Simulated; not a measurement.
Input file:

```yaml
crystal:
  periodic: [false, false, false]
  atoms:
    - {symbol: Al, position_ang: [0.000000, 0.000000, 2.058500]}
    - {symbol: Ga, position_ang: [0.000000, 0.000000, -0.249900]}
    - {symbol: H, position_ang: [0.000000, 0.000000, -1.808600]}
basis:
  gaussian: {orbitals: cc-pVDZ, fitting: {mean_field: def2-universal-jkfit}}
magnetization: {spin_polarized: true, initial_magnetization: 3}
correlation: {method: ccsd_t, electrons: all}
output: {forces: true}
```

```sh
$ dft run in.yaml --threads 1 --pin off --events-out ev --progress --plain --max-ram 2393MiB
```

The program prints:

```
412 factors; integrals over basis functions are off by at most 3.6e-1 eV
mean field evaluation 1: about -58929.2848 eV, gradient 5.9e0 eV
mean field evaluation 2: about -58929.9483 eV, gradient 2.7e0 eV
mean field evaluation 4: about -58930.2091 eV, gradient 8.3e-1 eV
mean field evaluation 8: about -58930.2715 eV, gradient 1.5e-2 eV
mean field evaluation 16: about -58930.2690 eV, gradient 1.5e-1 eV
mean field evaluation 32: about -58928.2444 eV, gradient 4.3e-3 eV
mean field evaluation 64: about -58928.2444 eV, gradient 1.8e-3 eV
mean field evaluation 96: about -58928.2444 eV, gradient 4.6e-4 eV
mean field -58930.27150730 eV, -2165.6475335204 hartree, gradient 3.3e-6 eV, S^2 3.759571; 4 other end points of the search recorded, 0 dependent functions left out
determinant -58930.27150730 eV, -2165.6475335204 hartree, with singles and doubles -58934.09207656 eV, -2165.7879368514 hartree
determinant -58928.24437358 eV, -2165.5730377305 hartree, with singles and doubles -58931.70980895 eV, -2165.7003901313 hartree
determinant -58927.30717537 eV, -2165.5385963313 hartree, with singles and doubles -58931.38461480 eV, -2165.6884394668 hartree
reference -58930.27150730 eV, -2165.6475335204 hartree; 24, 21 occupied and 26, 29 virtual orbitals, 412 factors
second order -3.17275374 eV of doubles, -0.00000000 eV of singles
cycle   1  -3.82041601 eV  change    1.5e-4 eV  update   1.2e-3
cycle   2  -3.82073617 eV  change   -3.2e-4 eV  update   7.8e-4
cycle   3  -3.82071568 eV  change    2.0e-5 eV  update   4.0e-4
cycle   4  -3.82069594 eV  change    2.0e-5 eV  update   1.9e-4
cycle   5  -3.82090783 eV  change   -2.1e-4 eV  update   6.9e-5
cycle   6  -3.82100793 eV  change   -1.0e-4 eV  update   2.4e-5
cycle   7  -3.82101621 eV  change   -8.3e-6 eV  update   7.5e-6
cycle   8  -3.82101510 eV  change    1.1e-6 eV  update   3.7e-6
cycle   9  -3.82101387 eV  change    1.2e-6 eV  update   1.2e-6
cycle  10  -3.82101390 eV  change   -2.5e-8 eV  update   5.0e-7
perturbative correction -0.19447912 eV, -0.0071469760 hartree
the calculation of the forces begins
Total energy: -58934.28700032 eV, -2165.7951001672 hartree
Atom 0 at     0.000000     0.000000     2.058500 Å, force     0.000000    -0.000000     0.504958 eV/Å
Atom 1 at     0.000000     0.000000    -0.249900 Å, force    -0.000000     0.000000    -0.420231 eV/Å
Atom 2 at     0.000000     0.000000    -1.808600 Å, force     0.000000     0.000000    -0.084727 eV/Å
Dipole moment:     0.000000     0.000000     0.072861 e Å
```

Forces (eV/Å):
```
Al   0.000  0.000  0.505
Ga   0.000  0.000 -0.420
H    0.000  0.000 -0.085
```

Ran on 1 thread of Arm Neoverse V1, shared host: 55 s wall, 0.35 GiB peak host memory.
